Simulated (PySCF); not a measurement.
Start geometry of `N#CC1CC1` from MMFF94s (Å):
```
atom  x, y, z in Å
N1     2.7968   -0.3896   -0.1035
C2     1.6886   -0.2403    0.2043
C3     0.3163   -0.0554    0.5852
C4    -0.7747   -0.6444   -0.2753
C5    -0.5666    0.8421   -0.2471
H6     0.1410   -0.0511    1.6562
H7    -0.4990   -1.1778   -1.1790
H8    -1.6507   -1.0456    0.2220
H9    -0.1504    1.3125   -1.1319
H10   -1.3014    1.4496    0.2692
```

**Question.** What comes out of this run: PBE0-D3(BJ)/def2-SVP geometry optimisation, gas phase (PySCF 2.14.0)?

**Answer.** 
```
atom  x, y, z in Å
N1     2.1847    1.6879   -0.5704
C2     1.2844    1.1265   -0.1051
C3     0.1621    0.4324    0.4657
C4    -0.0359   -1.0377    0.1791
C5    -0.9573   -0.0410   -0.4339
H6    -0.1142    0.7911    1.4618
H7     0.7007   -1.5270   -0.4621
H8    -0.3963   -1.6496    1.0092
H9    -0.8554    0.1668   -1.5014
H10   -1.9730    0.0514   -0.0429
```

The energy falls by 0.43 kcal/mol over 5 energy and gradient evaluations, the largest force component goes from 0.0109 to 4.3e-04 Eh/bohr, and the atoms move by 0.017 Å rms after alignment. The bond that changes most is C4–C5 (both ends three-membered-ring carbon), which shortens by 0.012 Å. Bonds longer at the end by more than 0.005 Å: 5 of 10; shorter: 1. Rotational constants go from 16006, 3449, 3265 to 16054, 3440, 3260 MHz. The orientation of the end geometry is arbitrary; only internal coordinates are fixed.

The run used 95 basis functions and 38 SCF cycles in all. Rough CPU time on one thread of a shared machine: about 12 s.

Stationary, but not proved a minimum.

The PBE0-D3(BJ)/def2-SVP geometry optimisation behind this (10 atoms in its input) took 12 s of wall time on one thread (processor not recorded).
